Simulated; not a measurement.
A nudged elastic band was laid between two geometries of C2H6O + Cl (10 atoms, charge 0, multiplicity 2).

All numbers below come from UKS revPBE-D4/def2-SVP.

```
movable images  : 5
climbing image  : yes
spring          : 5.0 eV/Å²
optimiser       : quadratic models (default)
start path      : through a guess of the saddle point
force threshold : 0.05 eV/Å
iteration limit : 60
end points      : relaxed
```

First end point:

```xyz
10
Properties=species:S:1:pos:R:3
H 0.847 0.030 -1.250
C 0.754 -0.890 -0.630
O -0.509 -0.879 0.039
C -0.703 0.202 0.858
Cl -0.470 2.474 -0.936
H 0.777 -1.791 -1.269
H 1.594 -0.919 0.100
H -0.765 1.220 0.170
H 0.149 0.436 1.538
H -1.676 0.116 1.379
```

Last end point:

```xyz
10
Properties=species:S:1:pos:R:3
H 0.550 0.348 -1.299
C 0.632 -0.686 -0.635
O -0.534 -0.858 0.064
C -0.768 0.124 1.074
Cl 0.322 1.943 -1.826
H 0.768 -1.513 -1.358
H 1.531 -0.486 -0.008
H -0.806 1.132 0.602
H 0.042 0.114 1.838
H -1.737 -0.119 1.547
```

(1) Which bonds break or form, and what moves?

(2) What energy profile does the band end with?

(3) What is the geometry of the highest image?

(4) What are the harmonic wavenumbers there?

Results:

(1) No bond is made or broken.  The two ends are copies of one structure, up to a mirror image or an exchange of like atoms.

(2) The run converged. The highest image is number 3 of 0 to 6, 0.081 eV above the ends, which have the same energy within 2 meV. A vibrational analysis at the climbing image gives one clearly imaginary mode, 179i cm⁻¹: a first-order saddle point.

| image | path coordinate (Å) | energy (eV) |
| --- | --- | --- |
| 0 | 0.00 | 0.000 |
| 1 | 0.29 | 0.015 |
| 2 | 0.59 | 0.056 |
| 3 | 0.88 | 0.081 |
| 4 | 1.17 | 0.055 |
| 5 | 1.47 | 0.014 |
| 6 | 1.77 | 0.000 |

(3) 
```xyz
10
Properties=species:S:1:pos:R:3:forces:R:3
H 0.605 0.182 -1.253 -0.01 0.01 0.00
C 0.675 -0.784 -0.649 0.02 -0.01 0.00
O -0.500 -0.921 0.103 0.00 0.00 0.00
C -0.736 0.161 0.963 0.01 -0.01 -0.02
Cl 0.000 2.275 -1.336 0.00 -0.01 0.01
H 0.763 -1.654 -1.326 0.00 0.00 0.00
H 1.583 -0.678 -0.010 0.00 0.00 0.00
H -0.793 1.111 0.334 0.00 0.00 0.01
H 0.098 0.321 1.686 0.00 0.01 0.01
H -1.694 -0.012 1.489 0.00 0.01 0.00
```

(4) 179i, 156, 180, 296, 344, 464, 954, 1012, 1098, 1101, 1177, 1208, 1333, 1355, 1357, 1379, 1408, 1430, 2508, 2644, 2946, 2951, 3088, 3090 cm⁻¹.

Run time: 91 s on 2 threads of Intel(R) Xeon(R) Platinum 8488C (Sapphire Rapids) (shared host), peak memory 0.18 GiB.
